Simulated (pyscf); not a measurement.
**Four-centre exchange: silylene (SiH₂) [singlet] + hydrogen chloride (HCl) -> :HSi–Cl [singlet] + hydrogen (H₂)**

Gas phase, singlet surface, charge 0. Bonds broken: Si1–H2, Cl4–H5. Bonds formed: Si1–Cl4, H2–H5. Optimised with ωB97X-D3(BJ)/def2-SVP in PySCF.

Transition state (Å):

```xyz
5

Si     0.2262     1.3421    -0.0211
H      1.1352     0.5949    -1.1382
H      0.8435     0.4431     1.0403
Cl    -1.1089    -0.5509    -0.7810
H      0.2830    -0.1691    -1.1461
```

One imaginary mode, 907i cm⁻¹; descent along it reached the two sides named, in the forms told below.

| bond | change | reactant side (Å) | saddle | product side |
|---|---|---|---|---|
| Si1–H2 | breaks | 1.530 | 1.623 | 2.276 |
| Cl4–H5 | breaks | 1.288 | 1.489 | 3.2 |
| Si1–Cl4 | forms | 2.7 | 2.438 | 2.095 |
| H2–H5 | forms | 2.9 | 1.144 | 0.770 |

Electronic energies relative to the separated reactants (kcal/mol):

| level | barrier | reaction energy | reverse barrier |
|---|---|---|---|
| ωB97X-D3(BJ)/def2-TZVP | -4.9 | -29.6 | 24.7 |
| PBE/def2-TZVP | -11.7 | -29.3 | 17.7 |
| r²SCAN/def2-TZVP | -10.3 | -29.9 | 19.6 |
| B3LYP-D3(BJ)/def2-TZVP | -5.0 | -28.8 | 23.7 |
| PBE0-D3(BJ)/def2-TZVP | -9.0 | -28.3 | 19.3 |
| M06-2X/def2-TZVP | -4.3 | -30.1 | 25.8 |
| ωB97M-D3(BJ)/def2-TZVP | -3.4 | -27.8 | 24.4 |
| HF/def2-TZVP | 15.3 | -23.2 | 38.6 |

With ωB97M-D3(BJ)/def2-TZVP energies and thermal terms (ideal gas, 1 atm, RRHO with modes under 100 cm⁻¹ raised to 100, one conformer, R ln 2 for chiral ones without a mode under 150 cm⁻¹), in kcal/mol:

```csv
T (K),ΔH‡,ΔG‡,ΔH,ΔG
298,-3.3,5.7,-28.3,-27.4
600,-3.8,15.1,-27.8,-26.7
900,-3.7,24.5,-27.4,-26.2
1200,-3.3,33.8,-27.2,-25.8
```

On the reactant side the descent ends in a bound adduct, 10.3 kcal/mol under the separated species and 5.3 kcal/mol under the saddle at ωB97X-D3(BJ)/def2-TZVP. At ωB97X-D3(BJ)/def2-TZVP, r²SCAN, B3LYP-D3(BJ), PBE0-D3(BJ), M06-2X, ωB97M-D3(BJ) the saddle lies under the separated reactants, which points to a path from their complex (located at ωB97X-D3(BJ) alone). At PBE this geometry lies under the reactants; that is no barrier but a single point on another level's saddle; such a level's own saddle, if it has one, lies nearer that side and is low. One saddle was located; it need not be the lowest between these sides.
